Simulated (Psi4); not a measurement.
# SiH4O2 (Si(OH)2H2) at HF/def2-SV(P) (density fitting), part 2 of 2

Psi4 1.11. Earlier steps stand in the parts before.

**3. The doublet anion**

job.inp

```
memory 1600 MB

molecule molecule1 {
  -1 2
  Si
  O 1 R2
  H 2 R3 1 A3
  O 1 R4 2 A4 3 D4
  H 4 R5 1 A5 2 D5
  H 1 R6 4 A6 5 D6
  H 1 R7 6 A7 4 D7

  R2 = 1.633853
  R3 = 0.950825
  A3 = 120.48613
  R4 = 1.617015
  A4 = 105.49765
  D4 = 179.03303
  R5 = 0.953578
  A5 = 119.40987
  D5 = 20.80835
  R6 = 1.455856
  A6 = 106.20457
  D6 = 139.53799
  R7 = 1.461658
  A7 = 113.15581
  D7 = -121.66999
}

set reference rohf
set geom_maxiter 40

energy_value = opt('hf/def2-SV(P)')
```

Run with:

```bash
psi4 -i job.inp -o job.out -n 1
```

job.out:

```text
Psi4 1.11 release

gradient() will perform analytic gradient computation.

   => Loading Basis Set <=

    Name: DEF2-SV(P)
    Role: ORBITAL
    Keyword: BASIS

         ---------------------------------------------------------
                                   SCF
                             ROHF Reference
                        1 Threads,   1525 MiB Core
         ---------------------------------------------------------

  ==> Geometry <==

    Molecular point group: c1
    Full point group: C1

    Geometry (in Angstrom), charge = -1, multiplicity = 2:

       Center              X                  Y                   Z               Mass
    ------------   -----------------  -----------------  -----------------  -----------------
         SI           0.002491679676    -0.391921109533    -0.320625876159    27.976926534650
         O            0.002491679676    -0.391921109533     1.313227123841    15.994914619570
         H            0.002491679676    -1.211296453642     1.795608949877     1.007825032230
         O           -0.023804899465     1.166079603848    -0.752690428346    15.994914619570
         H            0.260133453817     1.829680563309    -0.129534123539     1.007825032230
         H           -1.213614120395    -0.983595167335    -0.859629758421     1.007825032230
         H            1.220076956443    -1.041631285473    -0.802089156215     1.007825032230

  Running in c1 symmetry.

  Rotational constants: A =      0.73661  B =      0.26826  C =      0.21175 [cm^-1]
  Rotational constants: A =  22083.11454  B =   8042.10615  C =   6348.24984 [MHz]
  Nuclear repulsion =  122.218778450867049

  Charge       = -1
  Multiplicity = 2
  Electrons    = 35
  Nalpha       = 18
  Nbeta        = 17

  ==> Algorithm <==

  SCF Algorithm Type is DF.
  DIIS enabled.
  MOM disabled.
  Fractional occupation disabled.
  Guess Type is SAD.
  Energy threshold   = 1.00e-08
  Density threshold  = 1.00e-08
  Integral threshold = 1.00e-12

  ==> Primary Basis <==

  Basis Set: DEF2-SV(P)
    Blend: DEF2-SV(P)
    Number of shells: 28
    Number of basis functions: 54
    Number of Cartesian functions: 57
    Spherical Harmonics?: true
    Max angular momentum: 2

   => Loading Basis Set <=

    Name: (DEF2-SV(P) AUX)
    Role: JKFIT
    Keyword: DF_BASIS_SCF

  ==> Integral Setup <==

  DFHelper Memory: AOs need 0.009 GiB; user supplied 1.118 GiB.
  SCF_SUBTYPE=INCORE selected. In-core MEM_DF algorithm will be used.
  Using in-core AOs.

  ==> MemDFJK: Density-Fitted J/K Matrices <==

    J tasked:                   Yes
    K tasked:                   Yes
    wK tasked:                   No
    Memory [MiB]:              1144
    Algorithm:                 Core
    Schwarz Cutoff:           1E-12
    Mask sparsity (%):       0.2058
    Fitting Condition:        1E-10

   => Auxiliary Basis Set <=

  Basis Set: (DEF2-SV(P) AUX)
    Blend: DEF2-UNIVERSAL-JKFIT
    Number of shells: 112
    Number of basis functions: 354
    Number of Cartesian functions: 421
    Spherical Harmonics?: true
    Max angular momentum: 4

  Minimum eigenvalue in the overlap matrix is 1.7410603666E-02.
  Reciprocal condition number of the overlap matrix is 4.0273067470E-03.
    Using symmetric orthogonalization.

  ==> Pre-Iterations <==

  SCF Guess: Superposition of Atomic Densities via on-the-fly atomic UHF (no occupation information).

   -------------------------
    Irrep   Nso     Nmo
   -------------------------
     A         54      54
   -------------------------
    Total      54      54
   -------------------------

  ==> Iterations <==

                           Total Energy        Delta E     RMS |[F,P]|

   @DF-ROHF iter SAD:  -440.05501471754303   -4.40055e+02   0.00000e+00
   @DF-ROHF iter   1:  -440.49842116929597   -4.43406e-01   8.35064e-03 DIIS
   @DF-ROHF iter   2:  -440.61804071565041   -1.19620e-01   5.28391e-03 DIIS
   @DF-ROHF iter   3:  -440.67426660206593   -5.62259e-02   4.73349e-04 DIIS
   @DF-ROHF iter   4:  -440.67570995934443   -1.44336e-03   1.70591e-04 DIIS
   @DF-ROHF iter   5:  -440.67615383430632   -4.43875e-04   1.26798e-04 DIIS
   @DF-ROHF iter   6:  -440.67645656189950   -3.02728e-04   1.01863e-04 DIIS
   @DF-ROHF iter   7:  -440.67678055153942   -3.23990e-04   8.51683e-05 DIIS
   @DF-ROHF iter   8:  -440.67710104073956   -3.20489e-04   5.99786e-05 DIIS
   @DF-ROHF iter   9:  -440.67730906203008   -2.08021e-04   3.57082e-05 DIIS
   @DF-ROHF iter  10:  -440.67740307989448   -9.40179e-05   2.30142e-05 DIIS
   @DF-ROHF iter  11:  -440.67740916074388   -6.08085e-06   6.61858e-06 DIIS
   @DF-ROHF iter  12:  -440.67740950290670   -3.42163e-07   1.13356e-06 DIIS
   @DF-ROHF iter  13:  -440.67740955666682   -5.37601e-08   4.05905e-07 DIIS
   @DF-ROHF iter  14:  -440.67740955777538   -1.10856e-09   1.31441e-07 DIIS
   @DF-ROHF iter  15:  -440.67740955830141   -5.26029e-10   3.70377e-08 DIIS
   @DF-ROHF iter  16:  -440.67740955834199   -4.05862e-11   1.03450e-08 DIIS
   @DF-ROHF iter  17:  -440.67740955834302   -1.02318e-12   2.35000e-09 DIIS
  Energy and wave function converged.

  ==> Post-Iterations <==

    Orbital Energies [Eh]
    ---------------------

    Doubly Occupied:

       1A    -68.568169     2A    -20.356000     3A    -20.272053
       4A     -5.932540     5A     -4.044583     6A     -4.043985
       7A     -4.043242     8A     -1.144560     9A     -1.060412
      10A     -0.570209    11A     -0.478102    12A     -0.394961
      13A     -0.374772    14A     -0.354300    15A     -0.288654
      16A     -0.280237    17A     -0.222299

    Singly Occupied:

      18A      0.286097

    Virtual:

      19A      0.349366    20A      0.408969    21A      0.435145
[... 12 lines left out ...]
  @DF-ROHF Final Energy:  -440.67740955834302
[... 143 lines left out ...]
	  Convergence Criteria     1.00e-06 *    3.00e-04 *             o    1.20e-03 *             o~
[... 134 lines left out ...]
   @DF-ROHF iter   9:  -440.70368280034745   -1.02842e-04   1.29282e-05 DIIS
[... 22 lines left out ...]
    One-Electron Energy =                -857.9409654113975421
[... 212 lines left out ...]
   @DF-ROHF iter   0:  -440.58654544945273   -4.40587e+02   6.68554e-03
[... 10 lines left out ...]
   @DF-ROHF iter  11:  -440.72214206201625   -2.42562e-09   1.58353e-07 DIIS
[... 36 lines left out ...]
 Dipole Y            :          0.7068956           -0.8773304           -0.1704348
[... 198 lines left out ...]
   @DF-ROHF iter   4:  -440.72704475813799   -1.00139e-02   6.49886e-04 DIIS
[... 13 lines left out ...]
    Final Occupation by Irrep:
[... 127 lines left out ...]
	   Step    Total Energy     Delta E     Max Force     RMS Force      Max Disp      RMS Disp
[... 104 lines left out ...]
   @DF-ROHF iter   8:  -440.73226634726529   -3.54240e-06   5.32204e-06 DIIS
[... 22 lines left out ...]
    Two-Electron Energy =                 292.6930210134643175
[... 212 lines left out ...]
   @DF-ROHF iter   1:  -439.97478091580729    7.85993e-01   6.87036e-03 DIIS
[... 10 lines left out ...]
   @DF-ROHF iter  12:  -440.73467571032882   -2.85354e-11   1.57140e-08 DIIS
[... 36 lines left out ...]
 Dipole Z            :          1.9861329           -0.7105164            1.2756165
[... 198 lines left out ...]
   @DF-ROHF iter   5:  -440.73545791724501   -6.22404e-04   1.26138e-04 DIIS
[... 19 lines left out ...]
  @DF-ROHF Final Energy:  -440.73556998217674
[... 122 lines left out ...]
	  Convergence Criteria     1.00e-06 *    3.00e-04 *             o    1.20e-03 *             o
[... 103 lines left out ...]
   @DF-ROHF iter   9:  -440.73622126601606   -4.73509e-08   1.02123e-06 DIIS
[... 22 lines left out ...]
    Total Energy =                       -440.7362212722902086
[... 212 lines left out ...]
   @DF-ROHF iter   2:  -440.68570468172231   -4.14137e-01   3.64728e-03 DIIS
[... 10 lines left out ...]
   @DF-ROHF iter  13:  -440.73769903207074   -2.72848e-12   3.71314e-09 DIIS
[... 125 lines left out ...]
	                                 ==> Convergence Check <==
[... 109 lines left out ...]
   @DF-ROHF iter   6:  -440.73940825602790   -1.12061e-04   3.98825e-05 DIIS
[... 22 lines left out ...]
    Nuclear Repulsion Energy =            117.2345016841526189
[... 201 lines left out ...]
   @DF-ROHF iter   3:  -440.73383474939442   -2.53668e-02   6.87149e-04 DIIS
[... 10 lines left out ...]
  Energy and wave function converged.
[... 127 lines left out ...]
	Measures of convergence in internal coordinates in au.
[... 108 lines left out ...]
   @DF-ROHF iter   7:  -440.74079666202203   -5.02914e-06   6.97670e-06 DIIS
[... 22 lines left out ...]
    One-Electron Energy =                -851.0266696302181799
[... 212 lines left out ...]
   @DF-ROHF iter   0:  -440.74622116222878   -4.40746e+02   3.05004e-04
[... 10 lines left out ...]
   @DF-ROHF iter  11:  -440.74109137791544   -1.09139e-10   5.09222e-08 DIIS
[... 36 lines left out ...]
 Dipole Y            :          0.8673010           -0.8964030           -0.0291020
[... 198 lines left out ...]
   @DF-ROHF iter   4:  -440.74021080493708   -9.70591e-03   4.43287e-04 DIIS
[... 13 lines left out ...]
    Final Occupation by Irrep:
[... 127 lines left out ...]
	   Step    Total Energy     Delta E     Max Force     RMS Force      Max Disp      RMS Disp
[... 104 lines left out ...]
   @DF-ROHF iter   8:  -440.74126106137390   -4.60136e-07   2.30338e-06 DIIS
[... 22 lines left out ...]
    Two-Electron Energy =                 293.5658173316762714
[... 212 lines left out ...]
   @DF-ROHF iter   1:  -440.07503581418439    6.65850e-01   1.45096e-02 DIIS
[... 10 lines left out ...]
   @DF-ROHF iter  12:  -440.74126761119453   -6.79847e-11   1.58216e-08 DIIS
[... 36 lines left out ...]
 Dipole Z            :          1.8283237           -0.5653670            1.2629566
[... 198 lines left out ...]
   @DF-ROHF iter   5:  -440.74110691582405   -7.12976e-04   1.44641e-04 DIIS
[... 19 lines left out ...]
  @DF-ROHF Final Energy:  -440.74126951110588
[... 122 lines left out ...]
	  Convergence Criteria     1.00e-06 *    3.00e-04 *             o    1.20e-03 *             o
[... 103 lines left out ...]
   @DF-ROHF iter   9:  -440.74126979376121   -4.55931e-08   7.25906e-07 DIIS
[... 46 lines left out ...]
    Total Energy =                       -440.7412697984830743
[... 1 line left out ...]
Computation Completed

Properties will be evaluated at   0.000000,   0.000000,   0.000000 [a0]

Properties computed using the SCF density matrix

 Multipole Moments:

 ------------------------------------------------------------------------------------
     Multipole            Electronic (a.u.)      Nuclear  (a.u.)        Total (a.u.)
 ------------------------------------------------------------------------------------

 L = 1.  Multiply by 2.5417464519 to convert [e a0] to [Debye]
 Dipole X            :         -1.1498246            1.0109399           -0.1388847
 Dipole Y            :          0.9489367           -0.9597409           -0.0108042
 Dipole Z            :          1.8276843           -0.5665636            1.2611207
 Magnitude           :                                                    1.2687912

 ------------------------------------------------------------------------------------

	total time  =          1 seconds =       0.02 minutes

         ------------------------------------------------------------
                                   SCF GRAD
         ------------------------------------------------------------

  ==> Geometry <==

    Molecular point group: c1
    Full point group: C1

    Geometry (in Angstrom), charge = -1, multiplicity = 2:

       Center              X                  Y                   Z               Mass
    ------------   -----------------  -----------------  -----------------  -----------------
         SI           0.063860924409    -0.434158451538    -0.483168774996    27.976926534650
         O            0.063860924409    -0.434158451538     1.315991724590    15.994914619570
         H            0.063860924409    -1.322304194785     1.642954315030     1.007825032230
         O           -0.243472557461     1.257686790387    -0.433217620557    15.994914619570
         H           -0.210278832654     1.534655292179     0.472802910279     1.007825032230
         H           -0.325209686952    -0.509247455184    -2.007660202182     1.007825032230
         H            1.549434069529    -0.720985050973    -0.705739551569     1.007825032230

  Nuclear repulsion =  116.866320029292382

   => Auxiliary Basis Set <=

  Basis Set: (DEF2-SV(P) AUX)
    Blend: DEF2-UNIVERSAL-JKFIT
    Number of shells: 112
    Number of basis functions: 354
    Number of Cartesian functions: 421
    Spherical Harmonics?: true
    Max angular momentum: 4

  -Total Gradient:
     Atom            X                  Y                   Z
    ------   -----------------  -----------------  -----------------
       1       -0.000005106406     0.000009844591    -0.000014477290
       2       -0.000005642950     0.000010749718     0.000025400588
       3        0.000000262001     0.000012498595    -0.000008088039
       4        0.000031957698    -0.000013741675     0.000002526385
       5       -0.000025433250    -0.000037024730    -0.000017639264
       6       -0.000010190516     0.000021430010     0.000022527125
       7        0.000014153424    -0.000003756512    -0.000010249503

	total time  =          0 seconds =       0.00 minutes

    			-----------------------------------------

    			 OPTKING 3.0: for geometry optimizations

    			        with contributions from

    			-----------------------------------------

	                            ===> Fragment 1 <==

	 Z (Atomic Numbers)          Masses                          Geom
	      14.000000            27.976927          0.12067966 -0.82044057 -0.91305666
	       8.000000            15.994915          0.12067966 -0.82044057  2.48686394
	       1.000000             1.007825          0.12067966 -2.49879278  3.10473369
	       8.000000            15.994915         -0.46009645  2.37668359 -0.81866266
	       1.000000             1.007825         -0.39736940  2.90007820  0.89346801
	       1.000000             1.007825         -0.61455724 -0.96233822 -3.79392794
	       1.000000             1.007825          2.92800604 -1.36246429 -1.33365447

	 - Coordinate -           - BOHR/RAD -       - ANG/DEG -
	 H(2,5)           =         4.080385           2.159247
	 R(1,2)           =         3.399921           1.799160
	 R(1,4)           =         3.250817           1.720259
[... 17 lines of this table left out ...]
	 D(5,4,1,7)       =        -1.624977         -93.104304

	        --- Internal Coordinate Step in ANG or DEG, aJ/ANG or AJ/DEG ---
	-------------------------------------------------------------------------------
	           Coordinate      Previous         Force          Change          New
	           ----------      --------        ------          ------        ------
	               H(2,5)       2.15925        0.00011        0.00029       2.15953
	               R(1,2)       1.79916       -0.00019       -0.00009       1.79907
	               R(1,4)       1.72026        0.00032        0.00001       1.72027
[... 17 lines of this table left out ...]
	           D(5,4,1,7)     -93.10430        0.00000        0.06458     -93.03973
	-------------------------------------------------------------------------------

	                                 ==> Convergence Check <==

	Measures of convergence in internal coordinates in au.

	Criteria marked as inactive (o), active & met (*), and active & unmet ( ).

	----------------------------------------------------------------------------------------------
	   Step    Total Energy     Delta E     Max Force     RMS Force      Max Disp      RMS Disp
	----------------------------------------------------------------------------------------------
	  Convergence Criteria     1.00e-06 *    3.00e-04 *             o    1.20e-03 *             o
	----------------------------------------------------------------------------------------------
	    10    -440.74126980   -2.87e-07 *    3.91e-05 *    1.74e-05 o    1.22e-03      4.90e-04 o  ~
	----------------------------------------------------------------------------------------------

Next Geometry in Ang
	Fragment 1 (Ang)

	   Si   0.0637001960  -0.4341449276  -0.4831036095
	    O   0.0637366599  -0.4342677236   1.3159662298
	    H   0.0639559991  -1.3224659314   1.6428073261
	    O  -0.2438245579   1.2576808222  -0.4331679084
	    H  -0.2097543911   1.5349389037   0.4727520760
	    H  -0.3250770373  -0.5095043004  -2.0077274121
	    H   1.5493188969  -0.7207483643  -0.7055639013

    Final optimized geometry and variables:
    Molecular point group: c1
    Full point group: C1

    Geometry (in Angstrom), charge = -1, multiplicity = 2:

    SI
    O             1          R2
    H             2          R3      1          A3
    O             1          R4      2          A4      3          D4
    H             4          R5      1          A5      2          D5
    H             1          R6      4          A6      5          D6
    H             1          R7      6          A7      4          D7

    A3        =  110.2107145553
    A4        =   88.3360682929
    A5        =  107.9889723858
    A6        =   91.7683130314
    A7        =   95.1719817817
    D4        =  169.7041604839
    D5        =    5.2282829639
    D6        =  170.6520008731
    D7        = -111.5110010168
    R2        =    1.7991604996
    R3        =    0.9464181934
    R4        =    1.7202585008
    R5        =    0.9479908104
    R6        =    1.5751471076
    R7        =    1.5292922606

    Psi4 run time: 0:00:08.68

[set-up sections that repeat, and orbital energies of the middle runs, are left out above]
```

Standard output:

```text
Optimizer: Optimization complete!
```

It took 9.3 s on 1 thread of AMD EPYC 9R45 (Zen 5), shared host; peak memory 0.2 GiB.

Steps, from the record of the run:

| step | energy from the first frame kept (eV) | largest force (eV/Å) |
| --- | --- | --- |
| 0 | 0.0000 | 4.0555 |
| 1 | -0.7150 | 4.0548 |
| 2 | -1.2172 | 4.2753 |
| 3 | -1.4164 | 2.1583 |
| 4 | -1.4927 | 1.6229 |
| 5 | -1.5583 | 0.6543 |
| 6 | -1.5826 | 0.4016 |
| 7 | -1.6003 | 0.2506 |
| 8 | -1.6406 | 0.8873 |
| 9 | -1.6874 | 0.6479 |
| 10 | -1.6084 | 0.8471 |
| 11 | 1.3893 | 10.9360 |
| 12 | -0.4504 | 5.3044 |
| 13 | -0.3898 | 4.8109 |
| 14 | -1.6129 | 1.5991 |
| 15 | -1.7065 | 0.5720 |
| 16 | -1.7249 | 0.2836 |
| 17 | -1.7329 | 0.2347 |
| 18 | -1.7362 | 0.1869 |
| 19 | -1.7375 | 0.0972 |
| 20 | -1.7377 | 0.0419 |
| 21 | -1.7377 | 0.0080 |
| 22 | -1.7377 | 0.0025 |

After the run. Bond lengths: Si1–O2 1.799 Å, Si1–O4 1.720 Å, O2–H3 0.946 Å, O4–H5 0.948 Å, Si1–H6 1.575 Å, Si1–H7 1.529 Å. Angles: O2–Si1–O4 88.3°, Si1–O2–H3 110.2°, O2–Si1–H6 165.4°, O2–Si1–H7 98.4°, O4–Si1–H6 91.8°, O4–Si1–H7 111.2°, Si1–O4–H5 108.0°, H6–Si1–H7 95.2°.

**4. What came out**

What follows sums up all 2 parts.

Level: HF/def2-SV(P) (density fitting).

```
                                                              quantity          value
                               singlet SiH4O2: total energy at the end  -440.83360 Eh
                                         singlet SiH4O2: dipole moment         2.20 D
                                           singlet SiH4O2: HOMO energy      -12.14 eV
                                           singlet SiH4O2: LUMO energy        4.63 eV
                                         singlet SiH4O2: HOMO–LUMO gap       16.77 eV
                                doublet anion: total energy at the end  -440.74127 Eh
adiabatic electron affinity (to the doublet anion, no zero-point term)      -2.512 eV
```

In words: The adiabatic electron affinity (to the doublet anion, no zero-point term) is −2.51 eV (−242 kJ/mol). A negative value puts this state of the anion above the relaxed parent: the electron is not bound at this level, and such a value depends on the basis. The optimisation (singlet SiH4O2) took 12 steps and changed the energy by -0.062 eV. The optimisation (doublet anion) took 23 steps and changed the energy by -1.738 eV.
